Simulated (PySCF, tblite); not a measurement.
# BH₃F−: changes of charge, part 3 of 3

tblite 0.8.0 and PySCF 2.14.0. Atoms count from 0. The steps go on from the part before.

### Step 23. Single point (BH3F radical, [BH3-][F+]): wavefunction

Geometry: PBE0-D3(BJ)/ma-def2-SVP.

What the job is given:

```
{"job": {"kind": "sp", "xc": "MP2", "basis": "jun-cc-pV(T+d)Z", "grid": 2}, "charge": 0, "multiplicity": 2}
B      0.115354     0.030698     0.115137
F      1.389156    -0.257165    -0.200564
H     -0.240101     0.221856     1.247538
H     -0.502967     0.701275    -0.811206
H     -0.747887    -0.528841    -0.681060
```

With the program's defaults for keys left out, this is: wavefunction single point, frozen core, gas phase.

The log of the run:

```text
final grid: 38928 points
cycle   1  E = -125.8578567294  dE = -3.718e-02  |g| = 6.153e-02  |ddm| = 2.334e-01
cycle   2  E = -125.8606757508  dE = -2.819e-03  |g| = 2.008e-02  |ddm| = 6.380e-02
cycle   3  E = -125.8610713511  dE = -3.956e-04  |g| = 8.495e-03  |ddm| = 2.047e-02
cycle   4  E = -125.8611725730  dE = -1.012e-04  |g| = 2.985e-03  |ddm| = 1.437e-02
cycle   5  E = -125.8611794050  dE = -6.832e-06  |g| = 1.149e-03  |ddm| = 3.376e-03
cycle   6  E = -125.8611815621  dE = -2.157e-06  |g| = 4.337e-04  |ddm| = 2.702e-03
cycle   7  E = -125.8611819997  dE = -4.377e-07  |g| = 1.116e-04  |ddm| = 1.456e-03
cycle   8  E = -125.8611820266  dE = -2.684e-08  |g| = 2.673e-05  |ddm| = 3.922e-04
cycle   9  E = -125.8611820278  dE = -1.201e-09  |g| = 7.329e-06  |ddm| = 6.474e-05
converged SCF energy = -125.8611820278
E(HF, exact integrals) = -125.8612234046
E(MP2) = -126.2403445894
```

Run time: 4.4 s. Hardware: 1 thread of Arm Neoverse V1, shared host; peak memory 0.9 GiB.

### Step 24. Changes of charge: MP2/jun-cc-pV(T+d)Z

This step combines the energies above: geometries from PBE0-D3(BJ)/ma-def2-SVP, zero-point and thermal terms from PBE0-D3(BJ)/ma-def2-SVP.

What the job is given:

```
{"job": {"kind": "rx", "dirs": [1], "geom": {"xc": "PBE0", "basis": "ma-def2-SVP", "d3": "d3bj", "grid": 1}, "hess": 1, "level": {"xc": "MP2", "basis": "jun-cc-pV(T+d)Z"}}, "charge": -1, "multiplicity": 1}
B     -0.032962     0.006766    -0.000426
F      1.395720    -0.199121    -0.234758
H     -0.247977     0.128136     1.231983
H     -0.414370     1.048375    -0.592144
H     -0.680474    -0.977883    -0.438501
```

Output (the driver's rows laid out field by field):

```text
ionisation and electron attachment, MP2/jun-cc-pV(T+d)Z // PBE0-D3(BJ)/ma-def2-SVP

row 1
  change                  oxidation
  charge                  0
  multiplicity            2
  vertical_ev             4.5097
  vertical_s2             0.784
  formula                 BFH3
  smiles                  [BH3-][F+]
  kept                    yes
  pieces                  1
  point_group             Cs
  adiabatic_electronic_ev 3.2017
  adiabatic_ev            3.176
  free_energy_ev          3.1331
  s2                      0.759
  bonds_moved             0 1 1.462 1.344; 0 2 1.257 1.202; 0 4 1.257 1.301; 0 3 1.257 1.3
  spin_on                 0 B 0.373; 4 H 0.301; 3 H 0.3
  charge_moved            0 B 0.248; 4 H 0.246; 3 H 0.246; 1 F 0.143
  vertical_back_ev        1.4036
  relaxation_parent_ev    1.7981
  relaxation_ion_ev       1.308
  reorganisation_ev       3.1061
```

It took 14 s on 1 thread of Arm Neoverse V1, shared host; peak memory 0.9 GiB.

Energy taken up on oxidation, or given off on reduction (eV; adiabatic with zero-point energy):

| change | product | vertical | adiabatic | free energy | reorganisation | ⟨S²⟩ |
| --- | --- | --- | --- | --- | --- | --- |
| oxidation (multiplicity 2) | [BH3-][F+] | 4.51 | 3.18 | 3.13 | 3.11 | 0.76 |

On oxidation to multiplicity 2 charge changes most on B0 (+0.25 e), H4 (+0.25 e), H3 (+0.25 e); the spin sits on B0 (0.37), H4 (0.30), H3 (0.30); the bond B0–F1 goes from 1.462 to 1.344 Å.

### Step 25. Single point (BH3F−): HF/jun-cc-pV(T+d)Z

Geometry: PBE0-D3(BJ)/ma-def2-SVP.

What the job is given:

```
{"job": {"kind": "sp", "xc": "HF", "basis": "jun-cc-pV(T+d)Z", "grid": 2}, "charge": -1, "multiplicity": 1}
B     -0.032962     0.006766    -0.000426
F      1.395720    -0.199121    -0.234758
H     -0.247977     0.128136     1.231983
H     -0.414370     1.048375    -0.592144
H     -0.680474    -0.977883    -0.438501
```

The log of the run:

```text
final grid: 38928 points
cycle   1  E = -125.9000142062  dE = -2.868e-01  |g| = 4.803e-01  |ddm| = 1.161e+00
cycle   2  E = -125.9344031925  dE = -3.439e-02  |g| = 3.359e-01  |ddm| = 4.160e-01
cycle   3  E = -125.9490232460  dE = -1.462e-02  |g| = 3.048e-02  |ddm| = 1.242e-01
cycle   4  E = -125.9494601550  dE = -4.369e-04  |g| = 5.518e-03  |ddm| = 5.580e-02
cycle   5  E = -125.9494732105  dE = -1.306e-05  |g| = 1.665e-03  |ddm| = 9.627e-03
cycle   6  E = -125.9494744537  dE = -1.243e-06  |g| = 4.993e-04  |ddm| = 2.802e-03
cycle   7  E = -125.9494746069  dE = -1.532e-07  |g| = 1.144e-04  |ddm| = 9.509e-04
cycle   8  E = -125.9494746140  dE = -7.083e-09  |g| = 1.368e-05  |ddm| = 1.974e-04
converged SCF energy = -125.9494746140
```

It took 0.28 s on 1 thread of Arm Neoverse V1, shared host.

### Step 26. Single point (BH₃F radical): HF/jun-cc-pV(T+d)Z

Geometry: PBE0-D3(BJ)/ma-def2-SVP, that of another charge or spin state.

What the job is given:

```
{"job": {"kind": "sp", "xc": "HF", "basis": "jun-cc-pV(T+d)Z", "grid": 2}, "charge": 0, "multiplicity": 2}
B     -0.032962     0.006766    -0.000426
F      1.395720    -0.199121    -0.234758
H     -0.247977     0.128136     1.231983
H     -0.414370     1.048375    -0.592144
H     -0.680474    -0.977883    -0.438501
```

The log of the run:

```text
final grid: 38928 points
cycle   1  E = -125.8021041910  dE = -3.997e-02  |g| = 7.436e-02  |ddm| = 2.412e-01
cycle   2  E = -125.8062001743  dE = -4.096e-03  |g| = 2.830e-02  |ddm| = 7.980e-02
cycle   3  E = -125.8070913303  dE = -8.912e-04  |g| = 1.530e-02  |ddm| = 3.283e-02
cycle   4  E = -125.8075140222  dE = -4.227e-04  |g| = 6.701e-03  |ddm| = 3.086e-02
cycle   5  E = -125.8075805965  dE = -6.657e-05  |g| = 3.738e-03  |ddm| = 8.212e-03
cycle   6  E = -125.8076229948  dE = -4.240e-05  |g| = 1.974e-03  |ddm| = 7.748e-03
cycle   7  E = -125.8076415210  dE = -1.853e-05  |g| = 1.222e-03  |ddm| = 5.149e-03
cycle   8  E = -125.8076515641  dE = -1.004e-05  |g| = 1.036e-03  |ddm| = 3.592e-03
cycle   9  E = -125.8076603683  dE = -8.804e-06  |g| = 9.986e-04  |ddm| = 3.152e-03
cycle  10  E = -125.8076671872  dE = -6.819e-06  |g| = 9.988e-04  |ddm| = 2.376e-03
cycle  11  E = -125.8076632858  dE =  3.901e-06  |g| = 9.972e-04  |ddm| = 1.349e-03
cycle  12  E = -125.8076221829  dE =  4.110e-05  |g| = 9.655e-04  |ddm| = 1.443e-02
cycle  13  E = -125.8074960927  dE =  1.261e-04  |g| = 1.619e-03  |ddm| = 4.946e-02
cycle  14  E = -125.8073916090  dE =  1.045e-04  |g| = 4.901e-03  |ddm| = 4.603e-02
cycle  15  E = -125.8074452250  dE = -5.362e-05  |g| = 2.668e-03  |ddm| = 2.241e-02
cycle  16  E = -125.8074396315  dE =  5.593e-06  |g| = 2.667e-03  |ddm| = 3.444e-03
cycle  17  E = -125.8074299382  dE =  9.693e-06  |g| = 2.554e-03  |ddm| = 7.106e-03
cycle  18  E = -125.8073774890  dE =  5.245e-05  |g| = 4.130e-03  |ddm| = 4.544e-02
cycle  19  E = -125.8073445856  dE =  3.290e-05  |g| = 6.636e-03  |ddm| = 3.137e-02
cycle  20  E = -125.8073982325  dE = -5.365e-05  |g| = 1.889e-03  |ddm| = 3.631e-02
cycle  21  E = -125.8074016793  dE = -3.447e-06  |g| = 4.783e-04  |ddm| = 8.929e-03
cycle  22  E = -125.8074017710  dE = -9.168e-08  |g| = 1.749e-04  |ddm| = 5.174e-03
cycle  23  E = -125.8074018323  dE = -6.125e-08  |g| = 3.658e-05  |ddm| = 7.001e-04
cycle  24  E = -125.8074018108  dE =  2.150e-08  |g| = 6.157e-05  |ddm| = 1.310e-03
cycle  25  E = -125.8074018166  dE = -5.821e-09  |g| = 1.131e-05  |ddm| = 2.531e-04
converged SCF energy = -125.8074018166
```

Wall time 0.78 s (1 thread of Arm Neoverse V1, shared host).

### Step 27. Single point (BH₃F−): HF/jun-cc-pV(T+d)Z

Geometry: PBE0-D3(BJ)/ma-def2-SVP, that of another charge or spin state.

What the job is given:

```
{"job": {"kind": "sp", "xc": "HF", "basis": "jun-cc-pV(T+d)Z", "grid": 2}, "charge": -1, "multiplicity": 1}
B      0.115354     0.030698     0.115137
F      1.389156    -0.257165    -0.200564
H     -0.240101     0.221856     1.247538
H     -0.502967     0.701275    -0.811206
H     -0.747887    -0.528841    -0.681060
```

The log of the run:

```text
final grid: 38928 points
cycle   1  E = -125.8347114855  dE = -1.637e-02  |g| = 4.365e-01  |ddm| = 1.354e+00
cycle   2  E = -125.8680736592  dE = -3.336e-02  |g| = 2.751e-01  |ddm| = 4.129e-01
cycle   3  E = -125.8780428253  dE = -9.969e-03  |g| = 3.295e-02  |ddm| = 1.138e-01
cycle   4  E = -125.8785738524  dE = -5.310e-04  |g| = 5.828e-03  |ddm| = 5.788e-02
cycle   5  E = -125.8786103122  dE = -3.646e-05  |g| = 2.598e-03  |ddm| = 1.673e-02
cycle   6  E = -125.8786172951  dE = -6.983e-06  |g| = 8.891e-04  |ddm| = 7.360e-03
cycle   7  E = -125.8786188219  dE = -1.527e-06  |g| = 2.326e-04  |ddm| = 4.408e-03
cycle   8  E = -125.8786188948  dE = -7.296e-08  |g| = 3.844e-05  |ddm| = 9.977e-04
cycle   9  E = -125.8786188964  dE = -1.595e-09  |g| = 8.840e-06  |ddm| = 1.528e-04
converged SCF energy = -125.8786188964
```

It took 0.3 s on 1 thread of Arm Neoverse V1, shared host.

### Step 28. Single point (BH3F radical, [BH3-][F+]): HF/jun-cc-pV(T+d)Z

Geometry: PBE0-D3(BJ)/ma-def2-SVP.

What the job is given:

```
{"job": {"kind": "sp", "xc": "HF", "basis": "jun-cc-pV(T+d)Z", "grid": 2}, "charge": 0, "multiplicity": 2}
B      0.115354     0.030698     0.115137
F      1.389156    -0.257165    -0.200564
H     -0.240101     0.221856     1.247538
H     -0.502967     0.701275    -0.811206
H     -0.747887    -0.528841    -0.681060
```

The log of the run:

```text
final grid: 38928 points
cycle   1  E = -125.8578567294  dE = -3.718e-02  |g| = 6.153e-02  |ddm| = 2.334e-01
cycle   2  E = -125.8606757508  dE = -2.819e-03  |g| = 2.008e-02  |ddm| = 6.380e-02
cycle   3  E = -125.8610713511  dE = -3.956e-04  |g| = 8.495e-03  |ddm| = 2.047e-02
cycle   4  E = -125.8611725730  dE = -1.012e-04  |g| = 2.985e-03  |ddm| = 1.437e-02
cycle   5  E = -125.8611794050  dE = -6.832e-06  |g| = 1.149e-03  |ddm| = 3.376e-03
cycle   6  E = -125.8611815621  dE = -2.157e-06  |g| = 4.337e-04  |ddm| = 2.702e-03
cycle   7  E = -125.8611819997  dE = -4.377e-07  |g| = 1.116e-04  |ddm| = 1.456e-03
cycle   8  E = -125.8611820266  dE = -2.684e-08  |g| = 2.673e-05  |ddm| = 3.922e-04
cycle   9  E = -125.8611820278  dE = -1.201e-09  |g| = 7.329e-06  |ddm| = 6.474e-05
converged SCF energy = -125.8611820278
```

It took 0.37 s on 1 thread of Arm Neoverse V1, shared host.

### Step 29. Changes of charge: HF/jun-cc-pV(T+d)Z

This step combines the energies above: geometries from PBE0-D3(BJ)/ma-def2-SVP, zero-point and thermal terms from PBE0-D3(BJ)/ma-def2-SVP.

What the job is given:

```
{"job": {"kind": "rx", "dirs": [1], "geom": {"xc": "PBE0", "basis": "ma-def2-SVP", "d3": "d3bj", "grid": 1}, "hess": 1, "level": {"xc": "HF", "basis": "jun-cc-pV(T+d)Z"}}, "charge": -1, "multiplicity": 1}
B     -0.032962     0.006766    -0.000426
F      1.395720    -0.199121    -0.234758
H     -0.247977     0.128136     1.231983
H     -0.414370     1.048375    -0.592144
H     -0.680474    -0.977883    -0.438501
```

Output (the driver's rows laid out field by field):

```text
ionisation and electron attachment, HF/jun-cc-pV(T+d)Z // PBE0-D3(BJ)/ma-def2-SVP

row 1
  change                  oxidation
  charge                  0
  multiplicity            2
  vertical_ev             3.866
  vertical_s2             0.784
  formula                 BFH3
  smiles                  [BH3-][F+]
  kept                    yes
  pieces                  1
  point_group             Cs
  adiabatic_electronic_ev 2.4026
  adiabatic_ev            2.3769
  free_energy_ev          2.3339
  s2                      0.759
  bonds_moved             0 1 1.462 1.344; 0 2 1.257 1.202; 0 4 1.257 1.301; 0 3 1.257 1.3
  spin_on                 0 B 0.373; 4 H 0.301; 3 H 0.3
  charge_moved            0 B 0.248; 4 H 0.246; 3 H 0.246; 1 F 0.143
  vertical_back_ev        0.4745
  relaxation_parent_ev    1.9281
  relaxation_ion_ev       1.4634
  reorganisation_ev       3.3915
```

Wall time 1.9 s (1 thread of Arm Neoverse V1, shared host).

Energy taken up on oxidation, or given off on reduction (eV; adiabatic with zero-point energy):

| change | product | vertical | adiabatic | free energy | reorganisation | ⟨S²⟩ |
| --- | --- | --- | --- | --- | --- | --- |
| oxidation (multiplicity 2) | [BH3-][F+] | 3.87 | 2.38 | 2.33 | 3.39 | 0.76 |

On oxidation to multiplicity 2 charge changes most on B0 (+0.25 e), H4 (+0.25 e), H3 (+0.25 e); the spin sits on B0 (0.37), H4 (0.30), H3 (0.30); the bond B0–F1 goes from 1.462 to 1.344 Å.

### Step 30. Outcome

This closing draws on all 3 parts.

| quantity | value |
| --- | --- |
| strongest single infrared mode (GFN2-xTB) | 2075 cm⁻¹, 714 km/mol |
| zero-point energy (GFN2-xTB) | 18.2 kcal/mol |
| point group | C3v |
| rotational constants (main isotopes) | 119.37, 22.94, 22.94 GHz |
| energy to remove an electron (B3LYP-D3(BJ)/ma-def2-TZVP) | vertical 4.20 eV, adiabatic 3.19 eV |
| energy to remove an electron (CCSD(T)/jun-cc-pV(T+d)Z) | vertical 4.45 eV, adiabatic 3.22 eV |
| energy to remove an electron (MP2/jun-cc-pV(T+d)Z) | vertical 4.51 eV, adiabatic 3.18 eV |
| energy to remove an electron (HF/jun-cc-pV(T+d)Z) | vertical 3.87 eV, adiabatic 2.38 eV |

What this shows: All 9 modes are real, so the xTB geometry is a minimum. GFN2-xTB is a fitted tight-binding method: band positions and strengths are rough. Its intensities can rank the bands wrongly. The optimisation took 6 steps and gained 0.042 eV; among the close pairs (by a distance rule), B0–H3 changed most, from 1.227 to 1.257 Å (PBE0/ma-def2-SVP). At B3LYP-D3(BJ)/ma-def2-TZVP, relaxation with the zero-point term after oxidation moves the energy taken up from 4.20 eV (vertical) to 3.19 eV (adiabatic, with zero-point energy).
